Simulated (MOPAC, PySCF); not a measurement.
C$_{4}$H$_{5}$N, SMILES `c1ccc[nH]1`, neutral singlet in the gas phase. 

Cartesian coordinates (Å):
SMILES: c1ccc[nH]1
```xyz
10

C      1.1592     0.2345    -0.1336
C      0.5663    -1.0467    -0.0120
C     -0.7856    -0.8602     0.1226
N     -1.0239     0.4820     0.0864
C      0.1491     1.1599    -0.0689
H      2.2082     0.4542    -0.2547
H      1.0732    -1.9987    -0.0221
H     -1.5892    -1.5690     0.2402
H     -1.9288     0.9079     0.1627
H      0.1716     2.2363    -0.1206
```
Charge 0, spin multiplicity 1.

All levels are single points at this geometry (PBE0-D3(BJ)/def2-TZVP); Pople sets use spherical d functions. Orbital energies aren't observables, and empty levels follow the basis.

B3LYP/6-31G* in PySCF gives HOMO (eV) = -5.48.

Q: Estimate the HOMO (eV) from each of these levels: PBE-D3(BJ)/def2-TZVP in PySCF; ωB97X-D3(BJ)/def2-TZVP in PySCF; B3LYP/3-21G in PySCF; B3LYP/6-311+G** in PySCF; BP86/6-31G* in PySCF; M06-2X/6-31G* in PySCF; PBE/6-31G* in PySCF; SVWN5/6-31G* in PySCF; HF/3-21G in PySCF; HF/6-31G* in PySCF; AM1 in MOPAC; PM3 in MOPAC.

A: 
```
level                            HOMO (eV)
-------------------------------  ---------
PBE-D3(BJ)/def2-TZVP in PySCF        -5.09
ωB97X-D3(BJ)/def2-TZVP in PySCF      -8.39
B3LYP/3-21G in PySCF                 -5.57
B3LYP/6-311+G** in PySCF             -5.94
BP86/6-31G* in PySCF                 -4.76
M06-2X/6-31G* in PySCF               -6.91
PBE/6-31G* in PySCF                  -4.67
SVWN5/6-31G* in PySCF                -4.83
HF/3-21G in PySCF                    -8.04
HF/6-31G* in PySCF                   -7.87
AM1 in MOPAC                         -8.82
PM3 in MOPAC                         -9.06
```
